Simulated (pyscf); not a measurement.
`[CH3][CH]=[O]` + `[H][H]` -> `[CH3][CH2][OH]`, an addition across a multiple bond or ene-type step (singlet surface; H–H broken, C–H, H–O formed). Optimised with ωB97X-D3(BJ)/def2-SVP in PySCF. Energies in eV from the separated reactants.

Small-basis levels: PySCF, no dispersion term, spherical d functions. AM1 to PM7: differences of heats of formation from MOPAC, which are fitted to 298 K values and so differ in kind from electronic energies by zero-point and thermal terms. Cost: rough CPU time at the saddle relative to B3LYP/6-31G*, from one job on a shared machine.

```csv
level,barrier,reaction energy,cost
HF/STO-3G,6.01,-1.92,0.06
HF/6-31G*,3.90,-0.89,0.1
B3LYP/STO-3G,___,-1.26,0.6
B3LYP/3-21G,3.51,-0.87,0.8
B3LYP/LANL2DZ,3.36,-1.09,0.9
M06-2X/6-31G*,___,-0.99,2
PBE/def2-SVP,2.58,-0.94,2
AM1,4.15,-0.89,–
PM6,4.16,+0.31,–
ωB97M-D3(BJ)/def2-TZVP,___,-0.99,–
```

What belongs in the gaps?


- B3LYP/STO-3G, barrier: 5.05
- M06-2X/6-31G*, barrier: 3.21
- ωB97M-D3(BJ)/def2-TZVP, barrier: 2.91

Against the last row the barrier runs from -0.33 (PBE/def2-SVP) to +3.10 eV (HF/STO-3G). ωB97M-D3(BJ)/def2-TZVP has limits of its own. The same reactants have a lower exit, to H₂C=CH–OH + H₂ (barrier +2.26 eV at ωB97M-D3(BJ)/def2-TZVP, against +2.91 eV here). One saddle was located; it need not be the lowest between these sides.
